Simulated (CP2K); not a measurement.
**r2SCAN/TZV2P-MOLOPT-SCAN-GTH (core potential) run of C3H3NS (SMILES c1cscn1)**

What is the energy change on altering one bond length of C3H3NS at r2SCAN/TZV2P-MOLOPT-SCAN-GTH (core potential)? 

The calculation is run with CP2K 2026.2.

**1. Starting point**

C3H3NS has 8 atoms, charge 0, and is taken as a singlet. SMILES: `c1cscn1`. The shape is that of a PBE0-D4/def2-TZVP optimisation.

Bond lengths: C1–C2 1.361 Å, C2–S3 1.704 Å, S3–C4 1.716 Å, C1–N5 1.363 Å, C4–N5 1.296 Å, C1–H6 1.082 Å, C2–H7 1.079 Å, C4–H8 1.082 Å. Some angles: C1–C2–S3 109.5°, C2–C1–N5 115.8°, C2–S3–C4 89.4°, S3–C4–N5 115.0°, C1–N5–C4 110.4°, C1–C2–H7 128.7°, S3–C2–H7 121.8°, C2–C1–H6 124.8°, N5–C1–H6 119.4°, S3–C4–H8 121.0°.

**2. A single-point energy at r2SCAN/TZV2P-MOLOPT-SCAN-GTH (core potential)**

File calc.inp:

```
&GLOBAL
 PROJECT calc
 RUN_TYPE ENERGY
 PRINT_LEVEL MEDIUM
&END GLOBAL

&FORCE_EVAL
 METHOD QS
 &DFT
  BASIS_SET_FILE_NAME BASIS_MOLOPT_UZH
  POTENTIAL_FILE_NAME POTENTIAL_UZH
  &QS
   METHOD GPW
   EPS_DEFAULT 1.0E-10
  &END QS
  &MGRID
   CUTOFF 550
   REL_CUTOFF 50
   NGRIDS 4
  &END MGRID
  &POISSON
   PERIODIC NONE
   POISSON_SOLVER MULTIPOLE
  &END POISSON
  &SCF
   SCF_GUESS ATOMIC
   EPS_SCF 1.0E-06
   MAX_SCF 100
   ADDED_MOS 10
   &DIAGONALIZATION
    ALGORITHM STANDARD
   &END DIAGONALIZATION
   &MIXING
    METHOD BROYDEN_MIXING
    ALPHA 0.3
    NBUFFER 4
   &END MIXING
  &END SCF
  &XC
   &XC_FUNCTIONAL
    &MGGA_X_R2SCAN
    &END MGGA_X_R2SCAN
    &MGGA_C_R2SCAN
    &END MGGA_C_R2SCAN
   &END XC_FUNCTIONAL
  &END XC
  &PRINT
   &MOMENTS
    PERIODIC F
    REFERENCE COM
    MAX_MOMENT 1
   &END MOMENTS
   &MO ON
    ENERGIES T
    OCCUPATION_NUMBERS T
    NDIGITS 6
    &EACH
     QS_SCF 0
    &END EACH
    ADD_LAST NUMERIC
   &END MO
   &HIRSHFELD OFF
   &END HIRSHFELD
  &END PRINT
 &END DFT
 &SUBSYS
  &CELL
   ABC 10.1 10.6 9.1
   PERIODIC NONE
  &END CELL
  &COORD
   C      4.405300     6.203700     5.089900
   C      5.717700     5.889500     4.912000
   S      5.839100     4.427100     4.045000
   C      4.126800     4.341700     3.983200
   N      3.508500     5.323200     4.561600
   H      4.045500     7.082300     5.608800
   H      6.591500     6.430600     5.238900
   H      3.627400     3.517700     3.491200
  &END COORD
  &KIND C
   BASIS_SET TZV2P-MOLOPT-SCAN-GTH-q4
   POTENTIAL GTH-SCAN-q4
  &END KIND
  &KIND S
   BASIS_SET TZV2P-MOLOPT-SCAN-GTH-q6
   POTENTIAL GTH-SCAN-q6
  &END KIND
  &KIND N
   BASIS_SET TZV2P-MOLOPT-SCAN-GTH-q5
   POTENTIAL GTH-SCAN-q5
  &END KIND
  &KIND H
   BASIS_SET TZV2P-MOLOPT-SCAN-GTH-q1
   POTENTIAL GTH-SCAN-q1
  &END KIND
 &END SUBSYS
&END FORCE_EVAL
```

The run is started by

```sh
$ OMP_NUM_THREADS=1 cp2k.psmp -i calc.inp -o calc.out
```

Log:

```text
CP2K| version string:                                       CP2K version 2026.2
[...]
 GLOBAL| Method name                                                        CP2K
[...]
 GLOBAL| Run type                                                         ENERGY
[...]
 DFT| Spin restricted Kohn-Sham (RKS) calculation                            RKS
 DFT| Multiplicity                                                             1
[...]
 DFT| Charge                                                                   0
[...]
 FUNCTIONAL| MGGA_X_R2SCAN:
[...]
 FUNCTIONAL| MGGA_C_R2SCAN:
[...]
 QS| Method:                                                                 GPW
[...]
 QS| Density cutoff [a.u.]:                                                275.0
[...]
 QS| Relative density cutoff [a.u.]:                                        25.0
[...]
                             - Atoms:                                          8
[...]
                             - Spherical basis functions:                    187
[...]
 Number of electrons:                                                         26
[...]
     1 NoMix/Diag. 0.30E+00    2.8     0.98145227       -38.8328404174 -3.88E+01
[...]
    29 Broy./Diag. 0.30E+00    3.8     0.00000055       -38.9483624387 -1.94E-07
  *** SCF run converged in    29 steps ***
[...]
  Overlap energy of the core charge distribution:               0.00000160759406
  Self energy of the core charge distribution:                -94.03634356810953
  Core Hamiltonian energy:                                     26.63214758509347
  Hartree energy:                                              39.47944615128706
  Exchange-correlation energy:                                -11.02361421452227
  Total energy:                                               -38.94836243865721
[...]
                     Mulliken Population Analysis
 #  Atom  Element  Kind  Atomic population                           Net charge
       1     C        1          4.016927                             -0.016927
       2     C        1          3.964454                              0.035546
       3     S        2          6.152476                             -0.152476
       4     C        1          3.885081                              0.114919
       5     N        3          5.200286                             -0.200286
       6     H        4          0.926653                              0.073347
       7     H        4          0.923697                              0.076303
       8     H        4          0.930426                              0.069574
 # Total charge                             26.000000                 -0.000000
[...]
  Dipole moment [Debye]
    X=  0.1612219E+01 Y= -0.2893734E-01 Z= -0.8172169E-02  Total=      1.6124995
 ENERGY| Total FORCE_EVAL ( QS ) energy [hartree]            -38.948362438657206
[...]
```

Wall time 1.8 min (1 thread of Arm Neoverse V1, shared host); peak memory 1.8 GiB.

**3. The distorted shape, same level**

File molecule.xyz:

```xyz
8

C     -0.136016     0.355340     0.207174
C      1.176384     0.041140     0.029274
S      1.297784    -1.421260    -0.837726
C     -0.414516    -1.506660    -0.899526
N     -1.032816    -0.525160    -0.321126
H     -0.675700     1.673200     0.985500
H      2.050184     0.582240     0.356174
H     -0.913916    -2.330660    -1.391526
```

File qs.inp:

```
&FORCE_EVAL
    METHOD Quickstep
    &DFT
        BASIS_SET_FILE_NAME BASIS_MOLOPT_UZH
        POTENTIAL_FILE_NAME POTENTIAL_UZH
        CHARGE 0
        MULTIPLICITY 1
        &QS
            METHOD GPW
            EPS_DEFAULT 1.0E-10
        &END QS
        &MGRID
            CUTOFF 550
            REL_CUTOFF 50
            NGRIDS 4
        &END MGRID
        &POISSON
            PERIODIC NONE
            POISSON_SOLVER MULTIPOLE
        &END POISSON
        &SCF
            SCF_GUESS ATOMIC
            EPS_SCF 1.0E-06
            MAX_SCF 150
            ADDED_MOS 10
            &DIAGONALIZATION
                ALGORITHM STANDARD
            &END DIAGONALIZATION
            &MIXING
                METHOD PULAY_MIXING
                ALPHA 0.4
                NBUFFER 4
            &END MIXING
        &END SCF
        &XC
            &XC_FUNCTIONAL
                &MGGA_X_R2SCAN
                &END MGGA_X_R2SCAN
                &MGGA_C_R2SCAN
                &END MGGA_C_R2SCAN
            &END XC_FUNCTIONAL
        &END XC
        &PRINT
            &MOMENTS
                PERIODIC F
                REFERENCE COM
                MAX_MOMENT 1
            &END MOMENTS
            &MO ON
                ENERGIES T
                OCCUPATION_NUMBERS T
                NDIGITS 6
                &EACH
                    QS_SCF 0
                &END EACH
                ADD_LAST NUMERIC
            &END MO
            &HIRSHFELD OFF
            &END HIRSHFELD
        &END PRINT
    &END DFT
    &SUBSYS
        &CELL
            ABC [angstrom] 10.1 11 9.4
            PERIODIC NONE
        &END CELL
        &TOPOLOGY
            COORD_FILE_NAME molecule.xyz
            COORD_FILE_FORMAT XYZ
            &CENTER_COORDINATES
            &END CENTER_COORDINATES
        &END TOPOLOGY
        &KIND C
            BASIS_SET TZV2P-MOLOPT-SCAN-GTH-q4
            POTENTIAL GTH-SCAN-q4
        &END KIND
        &KIND S
            BASIS_SET TZV2P-MOLOPT-SCAN-GTH-q6
            POTENTIAL GTH-SCAN-q6
        &END KIND
        &KIND N
            BASIS_SET TZV2P-MOLOPT-SCAN-GTH-q5
            POTENTIAL GTH-SCAN-q5
        &END KIND
        &KIND H
            BASIS_SET TZV2P-MOLOPT-SCAN-GTH-q1
            POTENTIAL GTH-SCAN-q1
        &END KIND
    &END SUBSYS
&END FORCE_EVAL

&GLOBAL
    PROJECT qs
    RUN_TYPE ENERGY
    PRINT_LEVEL MEDIUM
&END GLOBAL
```

The run is started by

```sh
$ OMP_NUM_THREADS=1 cp2k.psmp -i qs.inp > qs.out 2>&1
```

Log:

```text
CP2K| version string:                                       CP2K version 2026.2
[...]
 GLOBAL| Method name                                                        CP2K
[...]
 GLOBAL| Run type                                                         ENERGY
[...]
 DFT| Spin restricted Kohn-Sham (RKS) calculation                            RKS
 DFT| Multiplicity                                                             1
[...]
 DFT| Charge                                                                   0
[...]
 FUNCTIONAL| MGGA_X_R2SCAN:
[...]
 FUNCTIONAL| MGGA_C_R2SCAN:
[...]
 QS| Method:                                                                 GPW
[...]
 QS| Density cutoff [a.u.]:                                                275.0
[...]
 QS| Relative density cutoff [a.u.]:                                        25.0
[...]
                             - Atoms:                                          8
[...]
                             - Spherical basis functions:                    187
[...]
 Number of electrons:                                                         26
[...]
     1 NoMix/Diag. 0.40E+00    3.1     1.12518274       -38.7496108503 -3.87E+01
[...]
    31 Pulay/Diag. 0.40E+00    3.9     0.00000079       -38.8695706848 -7.78E-08
  *** SCF run converged in    31 steps ***
[...]
  Overlap energy of the core charge distribution:               0.00000128697529
  Self energy of the core charge distribution:                -94.03634356810953
  Core Hamiltonian energy:                                     26.29275856435014
  Hartree energy:                                              39.75895851227853
  Exchange-correlation energy:                                -10.88494548024703
  Total energy:                                               -38.86957068475260
[...]
                     Mulliken Population Analysis
 #  Atom  Element  Kind  Atomic population                           Net charge
       1     C        1          4.193430                             -0.193430
       2     C        1          3.894723                              0.105277
       3     S        2          6.144869                             -0.144869
       4     C        1          3.877602                              0.122398
       5     N        3          5.221100                             -0.221100
       6     H        4          0.810406                              0.189594
       7     H        4          0.926690                              0.073310
       8     H        4          0.931179                              0.068821
 # Total charge                             26.000000                  0.000000
[...]
  Dipole moment [Debye]
    X=  0.1671480E+01 Y= -0.3511411E+00 Z= -0.2010171E+00  Total=      1.7197540
 ENERGY| Total FORCE_EVAL ( QS ) energy [hartree]            -38.869570684752603
[...]
```

It took 2 min on 1 thread of Arm Neoverse V1, shared host; peak memory 1.8 GiB.

**4. Outcome**

At r2SCAN/TZV2P-MOLOPT-SCAN-GTH (core potential):

```
                                                         quantity         value
                                        first shape: total energy  -38.94836 Eh
                                       first shape: dipole moment        1.61 D
                                         first shape: HOMO energy      -6.48 eV
                                         first shape: LUMO energy      -1.55 eV
                                       first shape: HOMO–LUMO gap       4.93 eV
                                    distorted shape: total energy  -38.86957 Eh
                                   distorted shape: dipole moment        1.72 D
                                     distorted shape: HOMO energy      -6.56 eV
                                     distorted shape: LUMO energy      -1.65 eV
                                   distorted shape: HOMO–LUMO gap       4.91 eV
energy change with the C1–H6 bond stretched from 1.082 to 1.623 Å      2.144 eV
```

With the C1–H6 bond stretched from 1.082 to 1.623 Å the energy rises by 2.14 eV (49 kcal/mol). The first shape isn't relaxed at this level, so the change isn't measured from a minimum.
